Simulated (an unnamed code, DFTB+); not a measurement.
## Errors in the dipole moment

10 molecules of light elements (H to F); the dipole moment in D, computed less measured. Shapes, held fixed at every level: PBE0-D4/def2-TZVP. No vibrational averaging. Dipoles are compared by magnitude; molecules under 1 D, whose direction can flip, are left out. Programs: unnamed code, DFTB+ 25.1. Measured values: NIST CCCBDB.

Levels: A = DFTB1; B = PBE-D4/def2-TZVPP; C = r2SCAN-D4/def2-TZVPP; D = B3LYP-D4/def2-TZVPP; E = wB97M-V/def2-TZVPP.

```tsv
molecule	measured	A	B	C	D	E
H2CO (SMILES C=O)	2.33	+1.38	-0.21	-0.10	-0.02	0.00
CH2N2 (cyanamide)	4.32	+2.24	+0.28	+0.39	+0.32	+0.30
C2H3N (isocyanomethane)	3.85	+1.70	+0.12	+0.12	+0.03	-0.04
C2H3N (acetonitrile)	3.92	+1.35	+0.02	+0.13	+0.08	+0.08
C2H4O (acetaldehyde)	2.69	+1.87	-0.04	+0.08	+0.11	+0.11
C2H4O (oxirane)	1.89	+1.82	-0.19	-0.11	-0.02	-0.01
C3H2N2 (malononitrile)	3.73	+1.78	+0.04	+0.15	+0.13	+0.13
C3H4O2 (2-oxetanone)	4.18	+2.06	-0.19	-0.03	+0.05	+0.07
C2H7N (SMILES CNC)	1.03	-0.16	-0.16	-0.13	-0.10	-0.07
C3H6O (propylene oxide)	2.01	+1.87	-0.25	-0.16	-0.09	-0.08
```

Problem. Sum up the errors.

Solution. 
```
               level                    kind  mean error  mean absolute error  worst case
               DFTB1          semi-empirical      +1.591                1.623       CH2N2
   PBE-D4/def2-TZVPP                     GGA      -0.058                0.150       CH2N2
r2SCAN-D4/def2-TZVPP                meta-GGA      +0.034                0.140       CH2N2
 B3LYP-D4/def2-TZVPP           global hybrid      +0.049                0.095       CH2N2
  wB97M-V/def2-TZVPP  range-separated hybrid      +0.049                0.089       CH2N2
```

On this set wB97M-V/def2-TZVPP has the smallest mean absolute error and DFTB1 the largest. DFTB1 is too high in 9 of 10. The smallest two are near a tie. The set is small.

Time and hardware: 60 timed runs behind this (inputs of 4 to 10 atoms), on 1 to 4 threads of various AMD EPYC, Arm Neoverse and Intel Xeon processors (where recorded). Of these: PBE0-D4/def2-TZVP vibrational analysis in the unnamed code (10 runs), 4 s to 3.2 min each on 2 to 4 threads. The times give a sense of scale. Some hosts were shared, so the times are rough. The unnamed code was a development build.
